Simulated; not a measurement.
**Nudged elastic band run: C2H5Si, charge -1**

The input (input.yaml):

```yaml
crystal:
  periodic: [false, false, false]
  atoms:
    - { symbol: C, position_ang: [-0.855075, -0.221914, -1.299369] }
    - { symbol: C, position_ang: [-0.311427, 0.730108, -0.480164] }
    - { symbol: Si, position_ang: [0.489723, -0.373778, 0.748635] }
    - { symbol: H, position_ang: [-1.427339, 0.225703, -2.172344] }
    - { symbol: H, position_ang: [-0.324404, 1.851968, -0.510079] }
    - { symbol: H, position_ang: [1.25883, 0.343279, 1.911068] }
    - { symbol: H, position_ang: [1.592077, -1.283241, 0.239664] }
    - { symbol: H, position_ang: [-0.422385, -1.272115, 1.56259] }
total_charge: -1
basis:
  gaussian: { orbitals: "6-31G*" }
hamiltonian:
  xc: pbe
  dispersion: d4
neb:
  order_check: false
  images: 9
  f_tol: 0.05
  max_iterations: 60
  final_atoms:
    - { symbol: C, position_ang: [-1.39544619, 0.40292912, -0.59790757] }
    - { symbol: C, position_ang: [-0.04609042, 0.4238834, -0.82441306] }
    - { symbol: Si, position_ang: [0.51348848, -0.40174519, 0.71672126] }
    - { symbol: H, position_ang: [-1.98994493, 0.87563145, -1.44212457] }
    - { symbol: H, position_ang: [0.57392127, 0.81423124, -1.67420581] }
    - { symbol: H, position_ang: [0.21549305, 0.30849209, 2.02397057] }
    - { symbol: H, position_ang: [2.06268537, -0.58757104, 0.86875055] }
    - { symbol: H, position_ang: [0.06589338, -1.83584107, 0.92920963] }
  initial_path:
    images:
      - { positions_ang: [[-0.855075, -0.221914, -1.299369], [-0.311427, 0.730108, -0.480164], [0.489723, -0.373778, 0.748635], [-1.427339, 0.225703, -2.172344], [-0.324404, 1.851968, -0.510079], [1.25883, 0.343279, 1.911068], [1.592077, -1.283241, 0.239664], [-0.422385, -1.272115, 1.56259]] }
      - { positions_ang: [[-0.9641334, -0.17949739, -1.26773767], [-0.29732967, 0.67656061, -0.50782837], [0.50402415, -0.38344855, 0.75723644], [-1.49195375, 0.31324518, -2.1379708], [-0.19608691, 1.75750643, -0.60080024], [1.14935787, 0.36709961, 1.92718298], [1.66314288, -1.21210544, 0.30923228], [-0.36702116, -1.33935043, 1.52068639]] }
      - { positions_ang: [[-1.07319181, -0.13708078, -1.23610635], [-0.28323235, 0.62301322, -0.53549274], [0.5183253, -0.39311911, 0.76583787], [-1.5565685, 0.40078735, -2.1035976], [-0.06776982, 1.66304485, -0.69152148], [1.03988573, 0.39092022, 1.94329797], [1.73420876, -1.14096988, 0.37880055], [-0.31165732, -1.40658587, 1.47878277]] }
      - { positions_ang: [[-1.18225021, -0.09466417, -1.20447502], [-0.26913502, 0.56946584, -0.56315711], [0.53262645, -0.40278966, 0.77443931], [-1.62118326, 0.48832953, -2.06922441], [0.06054728, 1.56858328, -0.78224272], [0.9304136, 0.41474082, 1.95941295], [1.80527464, -1.06983433, 0.44836883], [-0.25629348, -1.4738213, 1.43687916]] }
      - { positions_ang: [[-1.29130862, -0.05224756, -1.17284369], [-0.25503769, 0.51591845, -0.59082148], [0.5469276, -0.41246021, 0.78304075], [-1.68579801, 0.5758717, -2.03485121], [0.18886437, 1.4741217, -0.87296396], [0.82094146, 0.43856143, 1.97552794], [1.87634052, -0.99869877, 0.51793711], [-0.20092963, -1.54105674, 1.39497554]] }
      - { positions_ang: [[-1.40036702, -0.00983096, -1.14121236], [-0.24094036, 0.46237106, -0.61848585], [0.56122875, -0.42213077, 0.79164218], [-1.75041276, 0.66341388, -2.00047801], [0.31718146, 1.37966013, -0.9636852], [0.71146933, 0.46238204, 1.99164292], [1.9474064, -0.92756321, 0.58750539], [-0.14556579, -1.60829217, 1.35307193]] }
      - { positions_ang: [[-1.39938286, 0.07272106, -1.0325514], [-0.20197038, 0.45467353, -0.65967129], [0.5516807, -0.41805365, 0.776658], [-1.79831919, 0.70585739, -1.88880732], [0.36852942, 1.26657435, -1.10578932], [0.61227407, 0.43160405, 1.99810845], [1.97046219, -0.85956478, 0.64375442], [-0.10327396, -1.65380195, 1.26829947]] }
      - { positions_ang: [[-1.39839869, 0.15527308, -0.92389045], [-0.16300039, 0.44697599, -0.70085673], [0.54213264, -0.41397654, 0.76167382], [-1.84622563, 0.74830091, -1.77713663], [0.41987738, 1.15348857, -1.24789344], [0.51307882, 0.40082606, 2.00457398], [1.99351799, -0.79156634, 0.70000345], [-0.06098212, -1.69931173, 1.18352701]] }
      - { positions_ang: [[-1.39741453, 0.23782509, -0.81522949], [-0.1240304, 0.43927846, -0.74204218], [0.53258459, -0.40989942, 0.74668963], [-1.89413206, 0.79074442, -1.66546594], [0.47122534, 1.04040279, -1.38999756], [0.41388356, 0.37004807, 2.01103951], [2.01657378, -0.72356791, 0.75625248], [-0.01869029, -1.74482151, 1.09875455]] }
      - { positions_ang: [[-1.39643036, 0.32037711, -0.70656853], [-0.08506041, 0.43158093, -0.78322762], [0.52303654, -0.4058223, 0.73170545], [-1.9420385, 0.83318794, -1.55379526], [0.52257331, 0.92731702, -1.53210169], [0.31468831, 0.33927008, 2.01750504], [2.03962958, -0.65556947, 0.81250152], [0.02360154, -1.79033129, 1.01398209]] }
      - { positions_ang: [[-1.39544619, 0.40292912, -0.59790757], [-0.04609042, 0.4238834, -0.82441306], [0.51348848, -0.40174519, 0.71672126], [-1.98994493, 0.87563145, -1.44212457], [0.57392127, 0.81423124, -1.67420581], [0.21549305, 0.30849209, 2.02397057], [2.06268537, -0.58757104, 0.86875055], [0.06589338, -1.83584107, 0.92920963]] }
```

Run as:

```bash
$ dft run input.yaml --threads 1 --pin off --max-ram 2048MiB --backend cpu --events-out ev --progress --plain --runs-dir out
```

Output, in part (warnings, iteration lines, the closing report on the highest movable image, with atoms numbered from 0):

```
NEB end point (image 0): max|allowed force component| = 7.119e-3 eV/Å (the criterion of neb.relax_end_points is 1.000e-2)
NEB end point (image 10): max|allowed force component| = 2.791e-3 eV/Å (the criterion of neb.relax_end_points is 1.000e-2)
NEB iter   1: max|band force component| = 5.170e0 eV/Å  barrier→ = 0.4248 eV  barrier← = 0.4248 eV  Δτ_max = 0.0738 Å  (292 SCF iters)
NEB iter   2: max|band force component| = 1.287e0 eV/Å  barrier→ = 0.1201 eV  barrier← = 0.1201 eV  Δτ_max = 0.1461 Å  (263 SCF iters)
NEB iter   3: max|band force component| = 8.382e-1 eV/Å  barrier→ = 0.1524 eV  barrier← = 0.1524 eV  Δτ_max = 0.0944 Å  (259 SCF iters)
NEB iter   4: max|band force component| = 1.938e-1 eV/Å  barrier→ = 0.0953 eV  barrier← = 0.0953 eV  CI = image 5  Δτ_max = 0.0099 Å  (256 SCF iters)
NEB iter   5: max|band force component| = 6.683e-2 eV/Å  barrier→ = 0.0940 eV  barrier← = 0.0940 eV  CI = image 5  Δτ_max = 0.0096 Å  (274 SCF iters)
NEB iter   6: max|band force component| = 3.505e-2 eV/Å  barrier→ = 0.0933 eV  barrier← = 0.0933 eV  CI = image 5  Δτ_max = 0.0000 Å  (490 SCF iters)
Total energy: -10022.65976789 eV, -368.3259528673 hartree
Atom 0 at    -1.411601    -0.047364    -1.112549 Å, force    -0.000012    -0.009821     0.009937 eV/Å
Atom 1 at    -0.232205     0.488163    -0.636188 Å, force     0.021716     0.030771     0.005239 eV/Å
Atom 2 at     0.544344    -0.386185     0.794473 Å, force    -0.018475    -0.004630    -0.015257 eV/Å
Atom 3 at    -1.741197     0.618497    -1.981239 Å, force    -0.007430    -0.010964    -0.001518 eV/Å
Atom 4 at     0.324349     1.399293    -1.003147 Å, force    -0.001951    -0.000802    -0.005278 eV/Å
Atom 5 at     0.763853     0.441174     2.072254 Å, force     0.001455     0.000950     0.009589 eV/Å
Atom 6 at     1.971825    -0.919503     0.587712 Å, force     0.010787    -0.006444     0.002037 eV/Å
Atom 7 at    -0.219367    -1.594065     1.278685 Å, force    -0.006091     0.000940    -0.004749 eV/Å
Dipole moment:     0.598199     0.169227     0.336918 e Å
```

The run converged. A vibrational analysis at the climbing image gives one clearly imaginary mode, 112i cm⁻¹: a first-order saddle point. Limits of this set-up: an anion without diffuse functions, the dipole of an ion depends on the origin.

Final band (atoms are numbered from 1 in the order of the input):

| image | path coordinate (Å) | energy (eV) | dihedral C1–C2–Si3–H8 (°) |
| --- | --- | --- | --- |
| 0 | 0.00 | 0.000 | -63 |
| 1 | 0.32 | 0.016 | -52 |
| 2 | 0.65 | 0.046 | -40 |
| 3 | 0.97 | 0.073 | -27 |
| 4 | 1.30 | 0.088 | -14 |
| 5 | 1.62 | 0.093 | 0 |
| 6 | 1.95 | 0.088 | 13 |
| 7 | 2.27 | 0.073 | 26 |
| 8 | 2.60 | 0.046 | 39 |
| 9 | 2.93 | 0.016 | 52 |
| 10 | 3.25 | 0.000 | 63 |

The run took 79 s on 1 thread of Arm Neoverse V2, on a shared host, peak memory 0.11 GiB.
